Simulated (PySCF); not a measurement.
Molecule: `C#CCNCC`, C5H9N.

Geometry (Å), atoms numbered from 1 in this order:
```xyz
15

C     3.417    0.640   -0.796
C     2.398    0.067   -0.480
C     1.171   -0.606   -0.067
N     0.008    0.241   -0.201
C    -1.210   -0.370    0.278
C    -2.388    0.573    0.140
H     4.320    1.143   -1.086
H     1.320   -0.996    0.967
H     1.029   -1.502   -0.699
H     0.172    1.126    0.275
H    -1.392   -1.280   -0.321
H    -1.131   -0.720    1.334
H    -2.246    1.477    0.754
H    -2.505    0.893   -0.906
H    -3.321    0.093    0.468
```

Geometry PBE0-D3(BJ)/def2-SVP throughout; GIAO in PySCF, gas phase, one conformer, non-relativistic; equivalent atoms averaged; basis pcSseg-1.

**Question.** How do the shifts δ (against TMS at the same level) depend on the functional? (a selection of nuclei; ppm; last column core-seconds on shared hosts with different chips, so compare them loosely)

**Answer.** 
```tsv
functional	kind	C2	C5	C3	C6	H8/H9	H7	H11/H12	H13/H14/H15	H10	core-s
HF	Hartree–Fock	84.0	41.8	34.8	17.6	2.90	2.56	2.09	1.22	-0.37	8.5
LDA	LDA	90.5	50.1	44.4	16.4	3.59	1.78	2.57	1.19	-0.59	27
PBE	GGA	84.5	49.8	44.0	17.7	3.51	1.82	2.52	1.18	-0.55	32
BLYP	GGA	83.4	51.3	44.8	18.6	3.53	1.76	2.53	1.21	-0.54	29
BP86	GGA	84.3	49.7	44.1	17.9	3.52	1.85	2.52	1.19	-0.51	36
OPBE	GGA	80.9	47.0	42.2	17.5	3.44	1.91	2.46	1.16	-0.42	24
KT2	GGA	77.8	49.0	43.5	17.7	3.56	2.09	2.52	1.19	-0.56	21
KT3	GGA	75.7	48.6	43.1	18.2	3.49	2.02	2.48	1.18	-0.46	21
B97-D	GGA	80.0	49.4	43.3	18.4	3.51	1.85	2.52	1.21	-0.44	21
B3LYP	global hybrid	84.7	49.0	42.6	18.1	3.34	1.91	2.41	1.20	-0.49	12
PBE0	global hybrid	85.7	47.1	41.5	17.5	3.29	2.01	2.36	1.18	-0.48	12
mPW1PW91	global hybrid	85.2	47.0	41.4	17.6	3.28	2.01	2.35	1.17	-0.47	12
WP04	global hybrid	78.0	48.6	43.1	18.9	3.19	1.79	2.28	1.12	-0.10	22
B97-2	global hybrid	82.7	47.1	41.4	17.9	3.30	1.98	2.37	1.18	-0.43	23
BHandHLYP	global hybrid	85.3	46.1	39.6	17.8	3.14	2.14	2.27	1.20	-0.43	19
CAM-B3LYP	range-separated hybrid	87.0	47.5	41.0	17.5	3.20	2.01	2.34	1.20	-0.49	26
wB97X-D	range-separated hybrid	85.8	46.6	40.8	17.6	3.19	2.06	2.31	1.17	-0.47	31
LC-wPBE	range-separated hybrid	89.3	44.4	39.1	16.8	3.01	2.08	2.23	1.16	-0.44	39
```

**Question.** Which nucleus among those listed moves most, in ppm?

**Answer.** C2 (alkyne carbon): from 75.7 ppm with KT3 to 90.5 ppm with LDA. The smallest spread is 0.10 ppm, at H13/H14/H15. Proton shifts span only some 12 ppm, so a few tenths of a ppm matter as much there as several ppm in carbon.
